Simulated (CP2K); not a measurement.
# CH3 (methyl radical): UB2GP-PLYP-D4/MIDI (ngrids 5)

What is the vertical ionisation energy of CH3 (methyl radical) at UB2GP-PLYP-D4/MIDI (ngrids 5)? 

Program for the calculation: CP2K 2026.2.

1 further run of the same task is left out (it didn't finish). Runs told in other sessions of the task aren't counted.

## Step 1: The structure to begin with

CH3 has 4 atoms, charge 0, and is taken as a doublet. SMILES: `[CH3]`. The coordinates come from a PBE0-D4/def2-TZVP relaxation.

Bond lengths: C1–H2 1.080 Å, C1–H3 1.080 Å, C1–H4 1.080 Å. Angles: H2–C1–H3 120.0°, H2–C1–H4 120.0°, H3–C1–H4 120.0°.

## Step 2: A single-point energy at UB2GP-PLYP-D4/MIDI (ngrids 5)

Contents of molecule.pdb:

```
HETATM    1 C    MOL A   1       0.000   0.000   0.000  1.00  0.00           C
HETATM    2 H    MOL A   1       0.091   0.902   0.587  1.00  0.00           H
HETATM    3 H    MOL A   1      -0.883  -0.168  -0.599  1.00  0.00           H
HETATM    4 H    MOL A   1       0.792  -0.734   0.011  1.00  0.00           H
END
```

Contents of qs.inp:

```
&GLOBAL
   PROJECT qs
   RUN_TYPE ENERGY
   PRINT_LEVEL MEDIUM
&END GLOBAL

&FORCE_EVAL
   METHOD QS
   &DFT
      BASIS_SET_FILE_NAME ./midi.basis
      POTENTIAL_FILE_NAME POTENTIAL
      CHARGE 0
      MULTIPLICITY 2
      UNRESTRICTED_KOHN_SHAM T
      &QS
         METHOD GAPW
         EPS_DEFAULT 1.0E-10
      &END QS
      &MGRID
         CUTOFF 320
         REL_CUTOFF 40
         NGRIDS 5
      &END MGRID
      &POISSON
         PERIODIC NONE
         POISSON_SOLVER MULTIPOLE
      &END POISSON
      &SCF
         SCF_GUESS ATOMIC
         EPS_SCF 1.0E-07
         MAX_SCF 60
         ADDED_MOS 3
         &DIAGONALIZATION
            ALGORITHM STANDARD
         &END DIAGONALIZATION
         &MIXING
            METHOD DIRECT_P_MIXING
            ALPHA 0.4
         &END MIXING
      &END SCF
      &XC
         &XC_FUNCTIONAL
            &GGA_X_B88
               SCALE 0.35
            &END GGA_X_B88
            &GGA_C_LYP
               SCALE 0.64
            &END GGA_C_LYP
         &END XC_FUNCTIONAL
         &HF
            FRACTION 0.65
            &SCREENING
               EPS_SCHWARZ 1.0E-09
               SCREEN_ON_INITIAL_P F
            &END SCREENING
            &INTERACTION_POTENTIAL
               POTENTIAL_TYPE COULOMB
            &END INTERACTION_POTENTIAL
            &MEMORY
               MAX_MEMORY 1050
            &END MEMORY
         &END HF
         &WF_CORRELATION
            &MP2
               METHOD DIRECT_CANONICAL
            &END MP2
            SCALE_S 0.36
            SCALE_T 0.36
            MEMORY 900
         &END WF_CORRELATION
         &VDW_POTENTIAL
            POTENTIAL_TYPE PAIR_POTENTIAL
            &PAIR_POTENTIAL
               TYPE DFTD4
               REFERENCE_FUNCTIONAL B2GPPLYP
            &END PAIR_POTENTIAL
         &END VDW_POTENTIAL
      &END XC
      &PRINT
         &MOMENTS
            PERIODIC F
            REFERENCE COM
            MAX_MOMENT 1
         &END MOMENTS
         &MO ON
            ENERGIES T
            OCCUPATION_NUMBERS T
            NDIGITS 6
            &EACH
               QS_SCF 0
            &END EACH
            ADD_LAST NUMERIC
         &END MO
         &HIRSHFELD OFF
         &END HIRSHFELD
      &END PRINT
   &END DFT
   &SUBSYS
      &CELL
         ABC [angstrom] 8.7 8.6 8.2
         PERIODIC NONE
      &END CELL
      &TOPOLOGY
         COORD_FILE_NAME molecule.pdb
         COORD_FILE_FORMAT PDB
         CONN_FILE_FORMAT OFF
         &CENTER_COORDINATES
         &END CENTER_COORDINATES
      &END TOPOLOGY
      &KIND C
         BASIS_SET MIDI
         POTENTIAL ALL
      &END KIND
      &KIND H
         BASIS_SET MIDI
         POTENTIAL ALL
      &END KIND
   &END SUBSYS
&END FORCE_EVAL
```

Command:

```sh
OMP_NUM_THREADS=1 cp2k.psmp -i qs.inp > qs.out 2>&1
```

Output:

```text
CP2K| version string:                                       CP2K version 2026.2
[...]
 GLOBAL| Method name                                                        CP2K
[...]
 GLOBAL| Run type                                                         ENERGY
[...]
 DFT| Spin unrestricted (spin-polarized) Kohn-Sham calculation               UKS
 DFT| Multiplicity                                                             2
[...]
 DFT| Charge                                                                   0
[...]
 FUNCTIONAL| GGA_X_B88:
[...]
 FUNCTIONAL| GGA_C_LYP:
[...]
 QS| Method:                                                                GAPW
[...]
 QS| Density cutoff [a.u.]:                                                160.0
[...]
 QS| Relative density cutoff [a.u.]:                                        20.0
[...]
                             - Atoms:                                          4
[...]
                             - Spherical basis functions:                     15
[...]
 Number of electrons:                                                          5
[...]
     1 P_Mix/Diag. 0.40E+00    1.0     0.24606624       -39.5087520047 -3.95E+01
[...]
    13 DIIS/Diag.  0.20E-07    0.9     8.7306E-09       -39.4856020487  1.42E-14
  *** SCF run converged in    13 steps ***
[...]
  Overlap energy of the core charge distribution:               0.00000340461510
  Self energy of the core charge distribution:                -33.34416849565939
  Core Hamiltonian energy:                                     -5.66525632697034
  Hartree energy:                                              13.36474279476386
  Exchange-correlation energy:                                 -0.98332285451064
  Hartree-Fock Exchange energy:                                -4.01836553619956
  Dispersion energy:                                           -0.00022990712766
[...]
  Ideal and single determinant S**2 :                    0.750000       0.756692
[...]
                     Mulliken Population Analysis
 #  Atom  Element  Kind  Atomic population (alpha,beta) Net charge  Spin moment
       1     C        1         3.881959     2.624884    -0.506844     1.257075
       2     H        2         0.372638     0.458331     0.169031    -0.085693
       3     H        2         0.372671     0.458369     0.168960    -0.085698
       4     H        2         0.372731     0.458416     0.168853    -0.085684
 # Total charge and spin        5.000000     4.000000    -0.000000     1.000000
[...]
  Dipole moment [Debye]
    X=  0.1490471E-03 Y=  0.4479051E-03 Z= -0.5624877E-03  Total=      0.0007343
[...]
 ENERGY| Total FORCE_EVAL ( QS ) energy [hartree]            -39.517550552504616
[...]
```

It took 14 s on 1 thread of Arm Neoverse V1, shared host; peak memory 0.56 GiB.

## Step 3: The singlet cation, same level

molecule.pdb is that of step 2.

Contents of run.inp:

```
&GLOBAL
   PROJECT run
   RUN_TYPE ENERGY
   PRINT_LEVEL MEDIUM
&END GLOBAL
&FORCE_EVAL
   METHOD QS
   &DFT
      BASIS_SET_FILE_NAME ./midi.basis
      POTENTIAL_FILE_NAME POTENTIAL
      CHARGE 1
      &QS
         METHOD GAPW
         EPS_DEFAULT 1.0E-10
      &END QS
      &MGRID
         CUTOFF 320
         REL_CUTOFF 40
         NGRIDS 5
      &END MGRID
      &POISSON
         PERIODIC NONE
         POISSON_SOLVER MULTIPOLE
      &END POISSON
      &SCF
         SCF_GUESS ATOMIC
         EPS_SCF 1.0E-07
         MAX_SCF 100
         ADDED_MOS 10
         &DIAGONALIZATION
            ALGORITHM STANDARD
         &END DIAGONALIZATION
         &MIXING
            METHOD DIRECT_P_MIXING
            ALPHA 0.4
         &END MIXING
      &END SCF
      &XC
         &XC_FUNCTIONAL
            &GGA_X_B88
               SCALE 0.35
            &END GGA_X_B88
            &GGA_C_LYP
               SCALE 0.64
            &END GGA_C_LYP
         &END XC_FUNCTIONAL
         &HF
            FRACTION 0.65
            &SCREENING
               EPS_SCHWARZ 1.0E-09
            &END SCREENING
            &MEMORY
               MAX_MEMORY 1050
            &END MEMORY
         &END HF
         &WF_CORRELATION
            &MP2
               METHOD DIRECT_CANONICAL
            &END MP2
            SCALE_S 0.36
            SCALE_T 0.36
            MEMORY 900
         &END WF_CORRELATION
         &VDW_POTENTIAL
            POTENTIAL_TYPE PAIR_POTENTIAL
            &PAIR_POTENTIAL
               TYPE DFTD4
               REFERENCE_FUNCTIONAL B2GPPLYP
            &END PAIR_POTENTIAL
         &END VDW_POTENTIAL
      &END XC
      &PRINT
         &MOMENTS
            PERIODIC F
            REFERENCE COM
            MAX_MOMENT 1
         &END MOMENTS
         &MO ON
            ENERGIES T
            OCCUPATION_NUMBERS T
            NDIGITS 6
            &EACH
               QS_SCF 0
            &END EACH
            ADD_LAST NUMERIC
         &END MO
         &HIRSHFELD OFF
         &END HIRSHFELD
      &END PRINT
   &END DFT
   &SUBSYS
      &CELL
         ABC 8.7 8.6 8.2
         PERIODIC NONE
      &END CELL
      &TOPOLOGY
         COORD_FILE_NAME molecule.pdb
         COORD_FILE_FORMAT PDB
         CONN_FILE_FORMAT OFF
         &CENTER_COORDINATES
         &END CENTER_COORDINATES
      &END TOPOLOGY
      &KIND C
         BASIS_SET MIDI
         POTENTIAL ALL
      &END KIND
      &KIND H
         BASIS_SET MIDI
         POTENTIAL ALL
      &END KIND
   &END SUBSYS
&END FORCE_EVAL
```

Command:

```sh
OMP_NUM_THREADS=1 cp2k.psmp -i run.inp -o run.out
```

Output:

```text
CP2K| version string:                                       CP2K version 2026.2
[...]
 GLOBAL| Method name                                                        CP2K
[...]
 GLOBAL| Run type                                                         ENERGY
[...]
 DFT| Spin restricted Kohn-Sham (RKS) calculation                            RKS
 DFT| Multiplicity                                                             1
[...]
 DFT| Charge                                                                   1
[...]
 FUNCTIONAL| GGA_X_B88:
[...]
 FUNCTIONAL| GGA_C_LYP:
[...]
 QS| Method:                                                                GAPW
[...]
 QS| Density cutoff [a.u.]:                                                160.0
[...]
 QS| Relative density cutoff [a.u.]:                                        20.0
[...]
                             - Atoms:                                          4
[...]
                             - Spherical basis functions:                     15
[...]
 Number of electrons:                                                          8
[...]
     1 P_Mix/Diag. 0.40E+00    0.6     0.43345489       -36.2300611900 -3.62E+01
[...]
    12 DIIS/Diag.  0.21E-06    0.6     0.00000006       -39.1408167047 -4.33E-13
  *** SCF run converged in    12 steps ***
[...]
  Overlap energy of the core charge distribution:               0.00000340461510
  Self energy of the core charge distribution:                -33.34416849565939
  Core Hamiltonian energy:                                     -6.08697690106086
  Hartree energy:                                              13.93998666612350
  Exchange-correlation energy:                                 -0.86901101039545
  Hartree-Fock Exchange energy:                                -3.82097989515339
  Dispersion energy:                                           -0.00011665821794
[...]
                     Mulliken Population Analysis
 #  Atom  Element  Kind  Atomic population                           Net charge
       1     C        1          6.061303                             -0.061303
       2     H        2          0.646237                              0.353763
       3     H        2          0.646211                              0.353789
       4     H        2          0.646249                              0.353751
 # Total charge                              8.000000                  1.000000
[...]
  Dipole moment [Debye]
    X= -0.5681657E-03 Y=  0.5029772E-03 Z= -0.3941648E-03  Total=      0.0008551
[...]
 ENERGY| Total FORCE_EVAL ( QS ) energy [hartree]            -39.168596446610678
[...]
```

Wall time 7.2 s (1 thread of Arm Neoverse V1, shared host); peak memory 0.46 GiB.

## Step 4: Outcome

At UB2GP-PLYP-D4/MIDI (ngrids 5):

| quantity | value |
| --- | --- |
| doublet CH3: total energy | -39.51755 Eh |
| doublet CH3: dipole moment (SCF part) | 0.00 D |
| doublet CH3: HOMO energy (SCF part's orbitals) (highest over α and β) | -8.57 eV |
| doublet CH3: LUMO energy (SCF part's orbitals) (lowest over α and β) | 1.81 eV |
| doublet CH3: dispersion energy | -0.60 kJ/mol |
| doublet CH3: ⟨S²⟩ | 0.757 |
| singlet cation: total energy | -39.16860 Eh |
| singlet cation: HOMO energy (SCF part's orbitals) | -24.16 eV |
| singlet cation: LUMO energy (SCF part's orbitals) | -10.20 eV |
| singlet cation: HOMO–LUMO gap (SCF part's orbitals) | 13.96 eV |
| singlet cation: dispersion energy | -0.31 kJ/mol |
| vertical ionisation energy (to the singlet cation) | 9.496 eV |

The vertical ionisation energy comes to 9.50 eV (916 kJ/mol).
